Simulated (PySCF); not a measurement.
Input file for PySCF: D3(BJ) and D4 dispersion corrections on Si2H6 (SMILES [SiH3][SiH3]).

```python
from pyscf import gto
from pyscf.dispersion import dftd3, dftd4

mol = gto.M(
    atom='''
    Si    0.67786002    0.81698131    3.97469904
    Si   -0.80745948   -0.99635866    3.91276558
    H     0.02404890    2.04186182    3.45465901
    H     1.87917165    0.53419789    3.15339811
    H     1.10721163    1.06617713    5.37287014
    H    -1.99224097   -0.71175351    4.75842128
    H    -0.14041717   -2.21798373    4.42517366
    H    -1.26804614   -1.25603419    2.52766013
    ''',
    basis='def2-svp',
    charge=0, spin=0, verbose=0, max_memory=1800)
d3, d4 = {}, {}
for xc in ['hf', 'pbe', 'blyp', 'revpbe', 'tpss', 'r2scan', 'b3lyp', 'pbe0', 'bhlyp', 'camb3lyp', 'b2plyp']:
    d3[xc] = float(dftd3.DFTD3Dispersion(mol, xc=xc, version='d3bj', atm=False).get_dispersion()['energy'])
    print(f'D3(BJ) {xc:10s} {d3[xc]:14.8f} Eh')
for xc in ['hf', 'pbe', 'blyp', 'revpbe', 'tpss', 'r2scan', 'b3lyp', 'pbe0', 'bhlyp', 'camb3lyp', 'b2plyp']:
    d4[xc] = float(dftd4.DFTD4Dispersion(mol, xc={'camb3lyp': 'cam-b3lyp'}.get(xc, xc), atm=True).get_dispersion()['energy'])
    print(f'D4     {xc:10s} {d4[xc]:14.8f} Eh')
```

The log:

```
D3(BJ) hf            -0.04239099 Eh
D3(BJ) pbe           -0.00504010 Eh
D3(BJ) blyp          -0.01125392 Eh
D3(BJ) revpbe        -0.01227279 Eh
D3(BJ) tpss          -0.00650651 Eh
D3(BJ) r2scan        -0.00138380 Eh
D3(BJ) b3lyp         -0.00932118 Eh
D3(BJ) pbe0          -0.00451102 Eh
D3(BJ) bhlyp         -0.00782326 Eh
D3(BJ) camb3lyp      -0.00433027 Eh
D3(BJ) b2plyp        -0.00461814 Eh
D4     hf            -0.01642092 Eh
D4     pbe           -0.00476648 Eh
D4     blyp          -0.01043031 Eh
D4     revpbe        -0.01379253 Eh
D4     tpss          -0.00641209 Eh
D4     r2scan        -0.00111351 Eh
D4     b3lyp         -0.00774313 Eh
D4     pbe0          -0.00401935 Eh
D4     bhlyp         -0.00625619 Eh
D4     camb3lyp      -0.00410068 Eh
D4     b2plyp        -0.00330214 Eh
```

The run finished.

Cost: roughly 0.04 core-seconds.
